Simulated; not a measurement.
Relative stability

The two ends of one reaction step of CH₃NOS, closed shell (PBE0-D4/def2-TZVP).

A:

H1  (0.373, -1.910, -0.528)
O2  (-0.020, -1.340, 0.146)
C3  (0.159, -0.087, -0.285)
N4  (-0.350, 0.796, 0.577)
S5  (0.916, 0.281, -1.701)
H6  (-0.798, 0.486, 1.422)
H7  (-0.280, 1.773, 0.368)
(Å)

B:

H1  (0.957, -1.458, -1.634)
O2  (-0.261, -1.424, 0.596)
C3  (-0.041, -0.349, 0.105)
N4  (-0.395, 0.835, 0.654)
S5  (0.807, -0.137, -1.470)
H6  (-0.876, 0.820, 1.535)
H7  (-0.191, 1.713, 0.214)
(Å)

Program: an electronic-structure code. Basis: def2-TZVPP. Cores are frozen in the correlated methods. B3LYP uses VWN-RPA correlation.

Question: Which structure is lower at CCSD(T), and by how much? (An estimate is asked for; the value comes from the calculation.)

Answer: The calculation gives: B, by 5.8 kJ/mol (electronic energy, against the other). By their contacts, A is CH₃NOS ([NH2][C]([OH])[S]) and B is CH₃NOS ([NH2][C]([O])[SH]).

Question: Do the other methods give the same order? (A judgement: the text doesn't fix the answer.)

Answer: By the calculation: Not all: SPW92 gives the other order.

| method | E(B) − E(A) (kJ/mol) |
| --- | --- |
| SPW92 | 1.3 |
| PBE-D4 | -9.2 |
| BLYP-D4 | -13.4 |
| r2SCAN-D4 | -7.2 |
| B97M-V | -6.3 |
| PBE0-D4 | -4.1 |
| B3LYP-D4 | -8.4 |
| r2SCAN0-D4 | -2.5 |
| BHLYP-D4 | -3.8 |
| CAM-B3LYP-D4 | -6.7 |
| wB97X-V | -8.2 |
| wB97M-V | -3.1 |
| B2PLYP | -7.0 |
| PBE-QIDH | -2.0 |
| RPA on PBE | -9.3 |
| HF | -4.3 |
| MP2 | -4.0 |
| CCSD | -5.5 |
| CCSD(T) | -5.8 |

The T1 diagnostic stays at or below 0.016.

Labels in which every atom is bracketed show which atoms are joined, not bond orders.

For scale, one of the runs: CCSD(T)/def2-TZVPP, 177 basis functions, launched by `dft run in.yaml --threads 2 --pin off --events-out ev --progress --plain --max-ram 4352MiB`. The run took 17 s on 2 CPU threads of an Intel Xeon 6975P-C (shared host), with 1.8 GiB of host memory at its peak.
